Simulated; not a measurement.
Born–Oppenheimer molecular dynamics of BClH₃ (5 atoms, charge 0, multiplicity 2). It starts at the highest image of a converged band. Of that band: A vibrational analysis at the climbing image gives 2 clearly imaginary modes (696i, 490i cm⁻¹): a point of higher order, so a lower path passes nearby.

Theory: UKS B3LYP-D4/def2-SVP.

* ensemble: NVE (velocity Verlet)
* time step: 0.5 fs
* steps asked: 200
* starting velocities drawn for: 300 K
* seed: 2122

Frames 5 fs apart, positions in Å, forces in eV/Å.

Velocities at 10.0 fs (Å/ps):

```
B 1.06 -0.64 -5.06
Cl -0.63 -0.53 0.97
H -0.90 5.46 3.90
H -4.78 6.20 -5.75
H 16.45 13.77 21.88
```

```xyz
5
Properties=species:S:1:pos:R:3:forces:R:3 time_fs=10.0 energy_less_start_eV=0.042 T=192
B 0.000 0.005 -0.064 1.25 -0.32 0.03
Cl -0.007 -0.006 2.217 0.17 0.07 0.30
H 1.086 0.009 -0.609 -0.18 0.12 0.34
H -1.014 0.011 -0.627 -1.12 0.15 -0.36
H 0.176 0.128 3.642 -0.12 -0.01 -0.31
5
Properties=species:S:1:pos:R:3:forces:R:3 time_fs=15.0 energy_less_start_eV=0.054 T=163
B 0.009 -0.002 -0.089 -1.29 -0.24 -0.08
Cl -0.010 -0.008 2.223 0.28 0.04 0.50
H 1.091 0.050 -0.568 0.41 0.13 -0.08
H -1.095 0.059 -0.661 0.83 0.10 0.52
H 0.239 0.193 3.684 -0.23 -0.03 -0.85
5
Properties=species:S:1:pos:R:3:forces:R:3 time_fs=20.0 energy_less_start_eV=-0.104 T=567
B 0.002 -0.015 -0.116 0.94 -0.58 -0.35
Cl -0.010 -0.010 2.233 0.09 -0.31 0.43
H 1.145 0.124 -0.525 -0.54 0.19 0.18
H -1.059 0.138 -0.611 -0.41 0.43 -0.15
H 0.251 0.256 3.540 -0.08 0.27 -0.12
5
Properties=species:S:1:pos:R:3:forces:R:3 time_fs=25.0 energy_less_start_eV=-0.262 T=974
B 0.007 -0.040 -0.150 -0.40 -0.33 -0.47
Cl -0.011 -0.015 2.243 -0.34 -0.82 -0.61
H 1.119 0.243 -0.452 0.26 0.24 -0.06
H -1.073 0.311 -0.566 0.22 0.19 0.21
H 0.259 0.401 3.423 0.26 0.72 0.93
5
Properties=species:S:1:pos:R:3:forces:R:3 time_fs=30.0 energy_less_start_eV=-0.281 T=1027
B 0.008 -0.069 -0.193 -0.33 1.15 -0.24
Cl -0.013 -0.024 2.253 0.28 0.45 1.76
H 1.115 0.407 -0.384 -0.26 -0.36 -0.05
H -1.054 0.516 -0.488 0.69 -0.58 0.23
H 0.301 0.662 3.422 -0.38 -0.67 -1.71
5
Properties=species:S:1:pos:R:3:forces:R:3 time_fs=35.0 energy_less_start_eV=-0.335 T=1166
B 0.004 -0.078 -0.242 1.09 0.77 0.17
Cl -0.014 -0.032 2.271 -0.50 -1.43 -0.68
H 1.075 0.493 -0.332 0.09 -0.62 -0.13
H -0.927 0.623 -0.364 -1.10 0.07 -0.17
H 0.285 0.832 3.128 0.41 1.21 0.81
5
Properties=species:S:1:pos:R:3:forces:R:3 time_fs=40.0 energy_less_start_eV=-0.377 T=1272
B 0.014 -0.066 -0.286 -1.06 1.17 0.50
Cl -0.016 -0.045 2.289 0.38 1.25 0.90
H 1.076 0.453 -0.311 0.78 -0.16 -0.24
H -0.969 0.691 -0.273 0.29 -0.81 -0.28
H 0.312 1.145 2.867 -0.40 -1.45 -0.88
5
Properties=species:S:1:pos:R:3:forces:R:3 time_fs=45.0 energy_less_start_eV=-0.522 T=1644
B 0.012 -0.031 -0.321 1.03 0.24 0.38
Cl -0.017 -0.053 2.310 0.18 0.56 0.12
H 1.196 0.356 -0.344 -0.91 -0.27 -0.13
H -0.990 0.614 -0.246 -0.16 0.13 -0.25
H 0.279 1.218 2.484 -0.15 -0.66 -0.13
5
Properties=species:S:1:pos:R:3:forces:R:3 time_fs=50.0 energy_less_start_eV=-0.478 T=1531
B 0.024 0.009 -0.347 -0.70 -0.76 0.19
Cl -0.017 -0.058 2.334 0.07 0.06 -0.11
H 1.176 0.215 -0.407 0.57 0.42 -0.04
H -1.035 0.550 -0.276 0.07 0.33 -0.14
H 0.216 1.181 2.036 -0.02 -0.05 0.10
5
Properties=species:S:1:pos:R:3:forces:R:3 time_fs=55.0 energy_less_start_eV=-0.314 T=1111
B 0.027 0.035 -0.369 -0.18 -0.39 0.04
Cl -0.017 -0.063 2.355 0.27 1.56 -1.08
H 1.224 0.150 -0.481 -0.39 0.27 0.12
H -1.063 0.559 -0.339 0.52 0.10 -0.04
H 0.149 1.114 1.648 -0.22 -1.53 0.96
5
Properties=species:S:1:pos:R:3:forces:R:3 time_fs=60.0 energy_less_start_eV=-0.283 T=1030
B 0.026 0.050 -0.391 0.62 -0.89 -0.52
Cl -0.015 -0.059 2.372 -0.03 -0.92 0.75
H 1.218 0.156 -0.526 -0.30 0.19 0.27
H -1.005 0.611 -0.408 -0.35 0.45 0.21
H 0.040 0.779 1.423 0.06 1.17 -0.71
5
Properties=species:S:1:pos:R:3:forces:R:3 time_fs=65.0 energy_less_start_eV=-0.121 T=614
B 0.030 0.047 -0.424 -1.13 -0.28 -0.74
Cl -0.013 -0.058 2.389 -0.03 0.45 -1.41
H 1.183 0.209 -0.513 0.73 0.11 0.22
H -0.980 0.735 -0.429 0.45 -0.30 0.35
H -0.065 0.594 1.170 -0.03 0.02 1.58
```

Of the whole run (100 fs, mean temperature of the second half 1002 K): The conserved energy stayed within 0.28 meV per atom of its start (net change -0.062 meV per atom), so the integration is sound. The kinetic energy rose, since the run started high on the potential surface and went downhill. It ends in pieces (BH2 + ClH), so much of that is their flight and rotation, not heat. A run of 0.1 ps of so small a system gives no equilibrium averages.

Run time: 4 min on 1 thread of Arm Neoverse V2 (shared host), peak memory 0.1 GiB.
